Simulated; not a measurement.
Voigt–Reuss–Hill shear modulus of fcc Pt at several levels of theory

No measured value is used here.

| level (code) | value (GPa) | cell (Å³/atom) |
|---|---|---|
| LDA | 69.1 | 14.76 |
| PBE | 53.6 | 15.64 |
| PBEsol | 65.7 | 15.04 |
| r²SCAN | 52.0 | 15.29 |
| HSE06 | ___ | 15.12 |

Problem. Some entries are withheld; supply them.

Solution. 
- HSE06, value (GPa): 39.3

Density-functional levels without +SOC have no spin–orbit coupling. HSE06 was run on a 14×14×14 k mesh, the other levels on 28×28×28. Shear constants of metals are sensitive to the k mesh, so part of the gap between HSE06 and the other levels may come from its coarser mesh. Each level is taken at its own relaxed cell. Cutoffs and k meshes differ between the levels. The program's density-functional and Hartree–Fock values are scalar-relativistic unless marked +SOC, with PAW data made under PBE.
